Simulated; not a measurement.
An input meant for C2H2 (charge 0, singlet; atoms displaced at random, 0.15 Å in each coordinate).

```yaml
crystal:
  periodic: [false, false, false]
  atoms:
    - {symbol: C, position_ang: [-0.106798, -0.210375, -0.270712]}
    - {symbol: C, position_ang: [0.063378, 0.366158, 0.451133]}
    - {symbol: H, position_ang: [-0.319943, -0.743577, -1.544076]}
    - {symbol: H, position_ang: [0.393859, 0.560260, 1.570062]}
basis:
  gaussian: {orbitals: def2-mTZVP}
hamiltonian: {xc: {name: M06-2X}}
scf: {lower_state_search: off}
output: {forces: true}
```

```sh
$ dft run in.yaml --threads 4 --pin off --events-out ev --progress --plain --max-ram 3916MiB
```

It prints (some lines left out):

```
Error: YAML parse error: error: line 10 column 19: hamiltonian.xc: no functional is named "M06-2X"; the names, which are not case-sensitive, are SVWN5, SPW92, PBE, PBE0, PBEsol, revPBE, revPBE0, RPBE, rPW86-PBE, HSE06, wPBEh, LC-wPBE, HISS, HF, BLYP, B3LYP, B3LYP5, BHLYP, CAM-B3LYP, r2SCAN, r2SCANh, r2SCAN0, r2SCAN50, B97, wB97, wB97X, wB97X-V, B97M-V, wB97M-V, B2PLYP, B2GP-PLYP, PBE0-DH, PBE-QIDH
 8 | basis:
 9 |   gaussian: {orbitals: def2-mTZVP}
10 | hamiltonian: {xc: {name: M06-2X}}
11 | scf: {lower_state_search: off}
12 | output: {forces: true}
```

Problem. What is wrong with this run?

Solution. The method's name isn't one that the program takes here. The input was rejected before any iteration.

Time and hardware: the calculation behind this (4 atoms in its input) lasted 0.05 s of wall time on 4 threads of Arm Neoverse V1. The host was shared with other jobs. The program was a development build.
